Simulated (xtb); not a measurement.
**CH2BN− (SMILES [BH2-]C#N): GFN-FF**

What is the energy change on altering one bond length of CH2BN− at GFN-FF? 

The calculation is run with xtb 6.7.1.

2 further runs of the same task are left out: 2 set aside as unsound or not needed.

**1. Starting point**

The species is CH2BN− (5 atoms), meant as a doublet with charge -1. SMILES: `[BH2-]C#N`. Geometry: relaxed at GFN2-xTB.

Bond lengths: B1–C2 1.464 Å, C2–N3 1.188 Å, B1–H4 1.209 Å, B1–H5 1.209 Å. Angles: B1–C2–N3 179.9°, C2–B1–H4 120.8°, C2–B1–H5 120.8°, H4–B1–H5 118.3°.

**2. Energy and gradient at GFN-FF**

The input, coord:

```
$coord
     -0.905670142488      0.380420766148     -0.465704106153  b
      1.398605202097     -0.587515852146      0.720288009662  c
      3.268054565405     -1.374851344710      1.681875148178  n
     -1.680684620720     -0.513495279845     -2.420644679339  h
     -2.080286107033      2.095441710553      0.484185627652  h
$end
```

The run is started by

```bash
$ xtb coord --gff --grad -c -1 --uhf 1 | tee out.txt
```

Output:

```text
* xtb version 6.7.1
[...]
         ::                     SUMMARY                     ::
         :::::::::::::::::::::::::::::::::::::::::::::::::::::
         :: total energy              -1.908439810188 Eh    ::
         :: gradient norm              0.020633828040 Eh/a0 ::
         ::.................................................::
         :: bond energy               -0.803943672439 Eh    ::
         :: angle energy               0.000429951738 Eh    ::
         :: torsion energy             0.000000000006 Eh    ::
         :: repulsion energy           0.033123011972 Eh    ::
         :: electrostat energy        -1.136794392340 Eh    ::
         :: dispersion energy         -0.001407621008 Eh    ::
         :: HB energy                  0.000000000000 Eh    ::
         :: XB energy                  0.000000000000 Eh    ::
         :: bonded atm energy          0.000152911882 Eh    ::
         :: external energy            0.000000000000 Eh    ::
         :: add. restraining           0.000000000000 Eh    ::
         :: total charge              -1.000000000000 e     ::
[...]
molecular dipole:
                 x           y           z       tot (Debye)
 q only:       -1.595       0.671      -0.821       4.869
           -------------------------------------------------
          | TOTAL ENERGY               -1.908439810188 Eh   |
          | GRADIENT NORM               0.020633828040 Eh/α |
           -------------------------------------------------
########################################################################
[WARNING] Runtime exception occurred
-1- gfnff_setup: Could not read topology file.
########################################################################
[...]
```

Standard error:

```text
normal termination of xtb
```

Wall time 0.022 s (1 thread of Intel Xeon Platinum 8375C at 2.90GHz (Ice Lake), shared host).

**3. The distorted shape, same level**

The input, .CHRG:

```
-1
```

The input, .UHF:

```
1
```

The input, struc.xyz:

```xyz
5
start
B     -0.29280400    -0.07092900    -0.39722400
C      0.92656600    -0.58313900     0.23037600
N      1.91583600    -0.99977900     0.73922600
H     -0.70292400    -0.54396900    -1.43173400
H     -1.10084000     1.10886000     0.25622000
```

The run is started by

```bash
$ xtb struc.xyz --grad --gfnff > run.log
```

Output:

```text
* xtb version 6.7.1
[...]
         ::                     SUMMARY                     ::
         :::::::::::::::::::::::::::::::::::::::::::::::::::::
         :: total energy              -1.864278269772 Eh    ::
         :: gradient norm              0.109797305547 Eh/a0 ::
         ::.................................................::
         :: bond energy               -0.754770578248 Eh    ::
         :: angle energy               0.000302303172 Eh    ::
         :: torsion energy             0.000000000004 Eh    ::
         :: repulsion energy           0.030330434120 Eh    ::
         :: electrostat energy        -1.138518186023 Eh    ::
         :: dispersion energy         -0.001735795154 Eh    ::
         :: HB energy                  0.000000000000 Eh    ::
         :: XB energy                  0.000000000000 Eh    ::
         :: bonded atm energy          0.000113552358 Eh    ::
         :: external energy            0.000000000000 Eh    ::
         :: add. restraining           0.000000000000 Eh    ::
         :: total charge              -1.000000000000 e     ::
[...]
molecular dipole:
                 x           y           z       tot (Debye)
 q only:       -1.811       1.033      -0.587       5.506
           -------------------------------------------------
          | TOTAL ENERGY               -1.864278269772 Eh   |
          | GRADIENT NORM               0.109797305547 Eh/α |
           -------------------------------------------------
########################################################################
[WARNING] Runtime exception occurred
-1- gfnff_setup: Could not read topology file.
########################################################################
[...]
```

Standard error:

```text
normal termination of xtb
```

It took 0.021 s on 1 thread of Intel Xeon Platinum 8375C at 2.90GHz (Ice Lake), shared host.

**4. Results**

Level: GFN-FF.

| quantity | value |
| --- | --- |
| first shape: steric energy (arbitrary zero) | -1.90844 Eh |
| first shape: dispersion energy | -3.70 kJ/mol |
| first shape: largest force on an atom | 0.634 eV/Å |
| distorted shape: steric energy (arbitrary zero) | -1.86428 Eh |
| distorted shape: dispersion energy | -4.56 kJ/mol |
| distorted shape: largest force on an atom | 4.293 eV/Å |
| energy change with the B1–H5 bond stretched from 1.209 to 1.572 Å | 1.202 eV |

In words: With the B1–H5 bond stretched from 1.209 to 1.572 Å the energy rises by 1.20 eV (28 kcal/mol). The first shape isn't relaxed at this level, so the change isn't measured from a minimum. The largest force (first shape) is 0.63 eV/Å: the shape isn't a stationary point for this species at this level.
